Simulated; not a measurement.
C3H5NO can be A, `COCC#N`, or B, `CC(O)C#N`.

Calculated with an electronic-structure code (gas phase, PBE0-D4/def2-TZVP geometries, no zero-point term in ΔE). CBS: MP2 limit from def2 TZ/QZ plus the TZ coupled-cluster correction, frozen cores. This one scheme is used for every species. DFT in def2-TZVPP. B3LYP here is the variant with VWN-RPA as its local correlation; programs differ in this. One conformer a species, not always the lowest.

Problem. Which is lower in electronic energy at CCSD(T)/CBS, and by how much? (Estimate.)

Solution. The program gave: B, by 13.4 kcal/mol.

Problem. Give E(B) − E(A) in kcal/mol with BLYP-D4, HF/def2-TZVPP, CCSD(T)/def2-TZVPP, CCSD/def2-TZVPP, B3LYP-D4, r2SCAN-D4, CCSD(T)/def2-SVP. (Best estimate.)

Solution. Computed: BLYP-D4 -11.0, HF/def2-TZVPP -11.2, CCSD(T)/def2-TZVPP -12.8, CCSD/def2-TZVPP -12.7, B3LYP-D4 -11.5, r2SCAN-D4 -12.6, CCSD(T)/def2-SVP -11.9. None reverses the order clearly.

Problem. Does the order hold for the free energy at 298.15 K (harmonic terms from PBE0-D4)? (Best estimate.)

Solution. Computed: Yes: G(B) − G(A) = -13.3 kcal/mol, for one conformer each.

Largest T1 diagnostic: 0.012.

Leaving LDA and LC-ωPBE aside and taking each functional with its dispersion term where it has one, the values, not all of them listed here, spread over 2.4 kcal/mol, from PBE-QIDH to BLYP-D4. From BLYP to BHLYP (50 % exact exchange), in def2-TZVPP and without D4, E(B) − E(A) moves by −0.9 kcal/mol.

Wall-clock times of runs on species here (10 atoms): BLYP-D4/def2-TZVPP single point (2 runs), 2.8 s each; r2SCAN-D4/def2-TZVPP single point (2 runs), 5.5 to 6.5 s each; CCSD(T)/def2-SVP single point (2 runs), 6.5 to 9 s each; PBE0-D4/def2-TZVP vibrational analysis (2 runs), 3 to 5.5 min each. They ran on 2 threads of Arm Neoverse V1 (where recorded). Some hosts were shared, so the times are rough. The program was a development build.
